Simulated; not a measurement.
fcc Al, treated with PBE (plane waves, PAW).

Run with plane-wave cutoff 500 eV, 8×20×1 k mesh (along the axes of the cell as run), Fermi–Dirac smearing 0.1 eV, scalar-relativistic PAW data made under PBE.

Predict the surface energy of the (221) face and work function of the (221) face.


* **surface energy of the (221) face**: 0.95 J/m²
* **work function of the (221) face**: 4.05 eV

The slab of 18 atoms is relaxed and unreconstructed.

Static lattice: no zero-point or thermal effects.

Cost on a shared machine: about 24 core-minutes (a rough figure).
